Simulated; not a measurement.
Program: an electronic-structure code.

input.yaml

```yaml
crystal:
  periodic: [false, false, false]
  atoms:
    - { symbol: C, position_ang: [-0.45092, 1.556779, 1.083095] }
    - { symbol: C, position_ang: [0.513063, 0.542168, 0.433701] }
    - { symbol: C, position_ang: [-0.208385, -0.627365, -0.301813] }
    - { symbol: C, position_ang: [0.834414, -1.656216, -0.802705] }
    - { symbol: S, position_ang: [-1.20878, -0.090272, -1.733051] }
    - { symbol: H, position_ang: [0.112204, 2.31835, 1.636902] }
    - { symbol: H, position_ang: [-1.053777, 2.066501, 0.321282] }
    - { symbol: H, position_ang: [-1.130219, 1.054454, 1.78413] }
    - { symbol: H, position_ang: [1.156777, 0.108885, 1.215579] }
    - { symbol: H, position_ang: [1.170951, 1.064079, -0.278059] }
    - { symbol: H, position_ang: [-0.864965, -1.133173, 0.428034] }
    - { symbol: H, position_ang: [0.339133, -2.509059, -1.284266] }
    - { symbol: H, position_ang: [1.51405, -1.19507, -1.531081] }
    - { symbol: H, position_ang: [1.433913, -2.031236, 0.036846] }
    - { symbol: H, position_ang: [-2.179359, 0.480474, -0.979194] }
magnetization:
  spin_polarized: true
  initial_magnetization: 1
basis:
  gaussian: { orbitals: STO-3G }
hamiltonian:
  xc: pbe0
  dispersion: d4
neb:
  order_check: false
  images: 5
  f_tol: 0.05
  max_iterations: 8
  final_atoms:
    - { symbol: C, position_ang: [-0.4263247, 1.60599699, 1.01946757] }
    - { symbol: C, position_ang: [0.52384836, 0.5901045, 0.3524802] }
    - { symbol: C, position_ang: [-0.20199604, -0.65515322, -0.24011599] }
    - { symbol: C, position_ang: [0.84166641, -1.66076359, -0.78486628] }
    - { symbol: S, position_ang: [-1.36875114, -0.25326531, -1.58769232] }
    - { symbol: H, position_ang: [0.14687371, 2.42823839, 1.46581716] }
    - { symbol: H, position_ang: [-1.11956593, 2.03371429, 0.28454885] }
    - { symbol: H, position_ang: [-1.01440464, 1.12688978, 1.81306689] }
    - { symbol: H, position_ang: [1.25254928, 0.23674211, 1.09913061] }
    - { symbol: H, position_ang: [1.09232354, 1.08964054, -0.44689693] }
    - { symbol: H, position_ang: [-0.75593352, -1.1463688, 0.57910076] }
    - { symbol: H, position_ang: [1.41584813, -1.21455094, -1.60727675] }
    - { symbol: H, position_ang: [1.54426465, -1.94719881, 0.00833473] }
    - { symbol: H, position_ang: [0.35069307, -2.56813597, -1.15909539] }
    - { symbol: H, position_ang: [-2.30299118, 0.28340905, -0.76660311] }
  initial_path:
    images:
      - { positions_ang: [[-0.45092, 1.556779, 1.083095], [0.513063, 0.542168, 0.433701], [-0.208385, -0.627365, -0.301813], [0.834414, -1.656216, -0.802705], [-1.20878, -0.090272, -1.733051], [0.112204, 2.31835, 1.636902], [-1.053777, 2.066501, 0.321282], [-1.130219, 1.054454, 1.78413], [1.156777, 0.108885, 1.215579], [1.170951, 1.064079, -0.278059], [-0.864965, -1.133173, 0.428034], [0.339133, -2.509059, -1.284266], [1.51405, -1.19507, -1.531081], [1.433913, -2.031236, 0.036846], [-2.179359, 0.480474, -0.979194]] }
      - { positions_ang: [[-0.4264065, 1.54892101, 1.06045367], [0.50697633, 0.55429318, 0.39424271], [-0.21975462, -0.64420149, -0.27453321], [0.85064928, -1.66463093, -0.77842436], [-1.26200219, -0.16181588, -1.68424583], [0.12715754, 2.34445097, 1.57621146], [-1.06971188, 2.05724111, 0.31498469], [-1.07563922, 1.07206427, 1.78543123], [1.19320645, 0.17187768, 1.1725334], [1.12786993, 1.07356204, -0.34259603], [-0.84180815, -1.1336654, 0.49254099], [0.56094201, -2.16230562, -1.46206146], [1.60119851, -1.28683727, -1.10231954], [1.12197222, -2.24390261, -0.19807496], [-2.2165497, 0.42424795, -0.92474277]] }
      - { positions_ang: [[-0.401893, 1.54106301, 1.03781235], [0.50088965, 0.56641836, 0.35478443], [-0.23112425, -0.66103798, -0.24725341], [0.86688455, -1.67304586, -0.75414372], [-1.31522439, -0.23335976, -1.63544066], [0.14211109, 2.37055194, 1.51552091], [-1.08564677, 2.04798121, 0.30868738], [-1.02105943, 1.08967455, 1.78673247], [1.2296359, 0.23487035, 1.12948781], [1.08478885, 1.08304508, -0.40713306], [-0.8186513, -1.1341578, 0.55704799], [0.78275103, -1.81555225, -1.63985692], [1.68834703, -1.37860454, -0.67355808], [0.81003144, -2.45656921, -0.43299593], [-2.25374041, 0.3680219, -0.87029155]] }
      - { positions_ang: [[-0.3773795, 1.53320502, 1.01517102], [0.49480298, 0.57854354, 0.31532614], [-0.24249387, -0.67787447, -0.21997362], [0.88311983, -1.68146079, -0.72986308], [-1.36844658, -0.30490365, -1.58663548], [0.15706463, 2.39665292, 1.45483037], [-1.10158165, 2.03872132, 0.30239006], [-0.96647965, 1.10728482, 1.7880337], [1.26606535, 0.29786303, 1.08644221], [1.04170778, 1.09252812, -0.4716701], [-0.79549445, -1.13465019, 0.62155498], [1.00456004, -1.46879887, -1.81765238], [1.77549554, -1.47037181, -0.24479662], [0.49809065, -2.66923582, -0.66791689], [-2.29093111, 0.31179585, -0.81584032]] }
      - { positions_ang: [[-0.39369457, 1.55746901, 1.0166032], [0.50448477, 0.58239719, 0.32771083], [-0.22899459, -0.67030072, -0.22668774], [0.86930202, -1.67456173, -0.74819748], [-1.3685481, -0.28769087, -1.58698776], [0.15366766, 2.40718141, 1.45849263], [-1.10757641, 2.03705231, 0.29644299], [-0.98245464, 1.11381981, 1.7963781], [1.26155999, 0.27748939, 1.09067168], [1.0585797, 1.09156559, -0.46341237], [-0.78230748, -1.1385564, 0.60740358], [1.14165607, -1.38404956, -1.74752717], [1.69841858, -1.62931415, -0.1604195], [0.44895812, -2.63553587, -0.83164306], [-2.29495113, 0.30233358, -0.79942792]] }
      - { positions_ang: [[-0.41000963, 1.581733, 1.01803538], [0.51416657, 0.58625085, 0.34009551], [-0.21549531, -0.66272697, -0.23340186], [0.85548422, -1.66766266, -0.76653188], [-1.36864962, -0.27047809, -1.58734004], [0.15027068, 2.4177099, 1.46215489], [-1.11357117, 2.0353833, 0.29049592], [-0.99842964, 1.12035479, 1.80472249], [1.25705464, 0.25711575, 1.09490114], [1.07545162, 1.09060307, -0.45515465], [-0.7691205, -1.1424626, 0.59325217], [1.2787521, -1.29930025, -1.67740196], [1.62134161, -1.78825648, -0.07604239], [0.3998256, -2.60183592, -0.99536922], [-2.29897116, 0.29287132, -0.78301551]] }
      - { positions_ang: [[-0.4263247, 1.60599699, 1.01946757], [0.52384836, 0.5901045, 0.3524802], [-0.20199604, -0.65515322, -0.24011599], [0.84166641, -1.66076359, -0.78486628], [-1.36875114, -0.25326531, -1.58769232], [0.14687371, 2.42823839, 1.46581716], [-1.11956593, 2.03371429, 0.28454885], [-1.01440464, 1.12688978, 1.81306689], [1.25254928, 0.23674211, 1.09913061], [1.09232354, 1.08964054, -0.44689693], [-0.75593352, -1.1463688, 0.57910076], [1.41584813, -1.21455094, -1.60727675], [1.54426465, -1.94719881, 0.00833473], [0.35069307, -2.56813597, -1.15909539], [-2.30299118, 0.28340905, -0.76660311]] }
```

Run as:

```bash
$ dft run input.yaml --threads 1 --pin off --max-ram 2048MiB --backend cpu --events-out ev --progress --plain --runs-dir out
```

Does this input run?

The program refused the input.

```
Error: a molecule whose nuclei and cores have a total charge of 50 cannot have a net charge of 0 together with 1 unpaired electrons
```

Time and hardware: the PBE0-D4/STO-3G path search behind this (15 atoms in its input) lasted 0.1 s of wall time on one thread of Intel Xeon Platinum 8488C (Sapphire Rapids), with a peak memory of 0.063 GiB. The host was shared with other jobs. The program was a development build.
